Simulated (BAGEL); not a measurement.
# N2H (dinitrogen monohydride): ROHF/def2-TZVPPD (density fitting with cc-pvqz-jkfit)

Aim: the vertical doublet–quartet gap of N2H (dinitrogen monohydride) at ROHF/def2-TZVPPD (density fitting with cc-pvqz-jkfit), from 2 runs. 

The results are computed with BAGEL 1.2.2.

3 further runs of the same task are left out: 3 that didn't finish.

**1. The molecule**

The species is N2H (3 atoms), meant as a doublet with charge 0. As SMILES, `[N]=N`. Geometry: relaxed at PBE0-D4/def2-TZVP.

Bond lengths: N1–N2 1.165 Å, N2–H3 1.057 Å. Angles: N1–N2–H3 117.5°.

**2. A single-point energy at ROHF/def2-TZVPPD (density fitting with cc-pvqz-jkfit)**

The input, job.json:

```json
{ "bagel": [

{
  "title": "molecule",
  "basis": "def2-tzvppd.json",
  "df_basis": "cc-pvqz-jkfit",
  "angstrom": true,
  "geometry": [
    { "atom": "N", "xyz": [    0.710530,   -0.606720,    0.326180 ] },
    { "atom": "N", "xyz": [   -0.268660,   -0.217710,   -0.170100 ] },
    { "atom": "H", "xyz": [   -0.441870,    0.824430,   -0.156080 ] }
  ]
},
{ "title": "rohf", "nopen": 1 },
{ "title": "print", "file": "orbitals.molden", "orbitals": true }

]}
```

The basis set def2-TZVPPD is read from a file made from the Basis Set Exchange's data (not shown).

The run is started by

```console
$ BAGEL_NUM_THREADS=1 BAGEL job.json > job.out
```

Standard output:

```text
* using 1 threads per process

  ===============================================================
  ===============================================================

  *** Geometry ***

  { "atom" : "N", "xyz" : [      1.342707,     -1.146535,      0.616391 ] },
  { "atom" : "N", "xyz" : [     -0.507694,     -0.411412,     -0.321442 ] },
  { "atom" : "H", "xyz" : [     -0.835013,      1.557947,     -0.294948 ] },

  Number of auxiliary basis functions:      263

  Since a DF basis is specified, we compute 2- and 3-index integrals:
    o Being stored without compression. Storage requirement is 0.017 GB

  Number of basis functions:       91
  Number of electrons      :       15

    * METHOD: MOLECULE                             0.07

  *** Open-shell HF ***

  === Nuclear Repulsion ===
    27.7196870100

      * DIIS with orbital gradients will be used.

  === ROHF iteration (def2-tzvppd.json) ===
      0       -109.38927117          0.03343741           0.02
      1       -109.45095286          0.01387550           0.02
      2       -109.46008701          0.00618181           0.02
      3       -109.46254794          0.00175881           0.02
      4       -109.46316434          0.00145588           0.02
      5       -109.46367415          0.00068582           0.02
      6       -109.46388383          0.00016086           0.02
      7       -109.46412654          0.00007078           0.02
      8       -109.46414377          0.00001956           0.02
      9       -109.46414772          0.00000811           0.02
     10       -109.46414951          0.00000510           0.02
     11       -109.46415010          0.00000258           0.02
     12       -109.46415006          0.00000072           0.02
     13       -109.46414999          0.00000029           0.02
     14       -109.46414993          0.00000012           0.02
     15       -109.46414994          0.00000005           0.02
     16       -109.46414995          0.00000002           0.03
     17       -109.46414996          0.00000001           0.02
    * SCF iteration converged.

    * S^2 (ROHF) is 0.7500

    * Permanent dipole moment:
           (    0.236531,    -0.728113,     0.053551) a.u.

    * METHOD: ROHF                                 0.48

    * METHOD: PRINT                                0.02

  ===============================================================
```

Run time: 0.68 s. Hardware: 1 thread of Arm Neoverse V1, shared host.

**3. The quartet at the same level**

The input, input.json:

```json
{ "bagel" : [

{
  "title" : "molecule",
  "basis" : "def2-tzvppd.json",
  "df_basis" : "cc-pvqz-jkfit",
  "angstrom" : true,
  "geometry" : [
    { "atom" : "N", "xyz" : [    0.710530,   -0.606720,    0.326180 ] },
    { "atom" : "N", "xyz" : [   -0.268660,   -0.217710,   -0.170100 ] },
    { "atom" : "H", "xyz" : [   -0.441870,    0.824430,   -0.156080 ] }
  ]
},
{ "title" : "rohf", "nopen" : 3 },
{ "title" : "print", "file" : "orbitals.molden", "orbitals" : true }

]}
```

The basis set def2-TZVPPD is read from a file made from the Basis Set Exchange's data (not shown).

The run is started by

```console
$ BAGEL_NUM_THREADS=1 BAGEL input.json > input.out
```

Standard output:

```text
* using 1 threads per process

  ===============================================================
  ===============================================================

  *** Geometry ***

  { "atom" : "N", "xyz" : [      1.342707,     -1.146535,      0.616391 ] },
  { "atom" : "N", "xyz" : [     -0.507694,     -0.411412,     -0.321442 ] },
  { "atom" : "H", "xyz" : [     -0.835013,      1.557947,     -0.294948 ] },

  Number of auxiliary basis functions:      263

  Since a DF basis is specified, we compute 2- and 3-index integrals:
    o Being stored without compression. Storage requirement is 0.017 GB

  Number of basis functions:       91
  Number of electrons      :       15

    * METHOD: MOLECULE                             0.07

  *** Open-shell HF ***

  === Nuclear Repulsion ===
    27.7196870100

      * DIIS with orbital gradients will be used.

  === ROHF iteration (def2-tzvppd.json) ===
      0       -109.18030604          0.03226427           0.03
      1       -109.24254685          0.01515612           0.03
      2       -109.25488862          0.00821065           0.04
      3       -109.26060129          0.00313749           0.04
      4       -109.26273707          0.00197629           0.04
      5       -109.26495734          0.00178773           0.03
      6       -109.26671264          0.00168077           0.04
      7       -109.26858548          0.00160906           0.04
      8       -109.27281611          0.00118135           0.03
      9       -109.27277098          0.00145027           0.03
     10       -109.27427567          0.00068269           0.03
     11       -109.27512399          0.00029656           0.03
     12       -109.27523475          0.00029510           0.03
     13       -109.27512964          0.00019301           0.04
     14       -109.27525680          0.00008834           0.03
     15       -109.27520594          0.00001128           0.03
     16       -109.27521782          0.00000433           0.03
     17       -109.27521791          0.00000261           0.04
     18       -109.27521787          0.00000143           0.03
     19       -109.27521792          0.00000061           0.03
     20       -109.27521798          0.00000021           0.03
     21       -109.27521803          0.00000007           0.03
     22       -109.27521805          0.00000003           0.04
     23       -109.27521805          0.00000002           0.04
     24       -109.27521804          0.00000001           0.04
    * SCF iteration converged.

    * S^2 (ROHF) is 3.7500

    * Permanent dipole moment:
           (    0.626850,    -0.454629,     0.296200) a.u.

    * METHOD: ROHF                                 0.92

    * METHOD: PRINT                                0.02

  ===============================================================
```

Wall time 1.1 s (1 thread of Arm Neoverse V1, shared host).

**4. Results**

At ROHF/def2-TZVPPD (density fitting with cc-pvqz-jkfit):

```
                                        quantity          value
                           doublet: total energy  -109.46415 Eh
                          doublet: dipole moment         1.95 D
                                   doublet: ⟨S²⟩          0.750
                           quartet: total energy  -109.27522 Eh
                          quartet: dipole moment         2.11 D
                                   quartet: ⟨S²⟩          3.750
vertical energy of the quartet above the doublet       5.141 eV
```

In words: At this shape the quartet lies 5.14 eV (496 kJ/mol) above the doublet.
